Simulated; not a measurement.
## Volume per atom (Å³) in related cells

A. Cr (bcc, Im-3m), without spin polarization
B. Cr (bcc, Im-3m), antiparallel moments
C. Cr (I4/mmm: nearly bcc, in a long cell of 21 atoms), antiparallel moments whose size varies along the cell

Plane-wave PAW calculations with the program, its PAW set soft_1. Each column's cells are at rest at that level. No structure search was made; lower ones may exist. Larger cells are relaxed from a start prepared with the learned potential CHGNet, on a coarser mesh till forces fall under 0.03 eV/Å, which some starts already meet.

```json
[
 {"cell": "A", "PBE": "11.56"},
 {"cell": "B", "PBE": "11.75"},
 {"cell": "C", "PBE": "11.67"}
]
```

With PBE the value is lowest for A and highest for B.
